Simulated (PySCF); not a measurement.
Input file for PySCF: U-HF/6-31G* on CH2O (SMILES C=O), a point of a bond scan (R = 1.661 Å).

```python
from pyscf import gto, scf, dft, mp
from pyscf.data.elements import chemcore

mol = gto.M(
    atom='''
    C    -0.51670579    0.09829943    0.00047919
    O     0.66103162   -0.12575634   -0.00061304
    H    -1.64582881   -1.12028593    0.00085017
    H    -0.91856377    1.13034498    0.00130264
    ''',
    basis='6-31g*',
    cart=True,
    charge=0, spin=0, verbose=3, max_memory=1800)
mf = scf.UHF(mol)
mf.conv_tol = 1e-8
mf.max_cycle = 100
mf.init_guess_breaksym = True
mf.kernel()
if not mf.converged:
    mf = mf.newton().run(mf.mo_coeff, mf.mo_occ)
for _ in range(4):
    mo, _, stable, _ = mf.stability(return_status=True)
    if stable:
        break
    mf.kernel(mf.make_rdm1(mo, mf.mo_occ))
```

What total energy does the run end on?

-113.7824 hartree. Its determinant has ⟨S²⟩ = 0.14, a mixture of spin states.
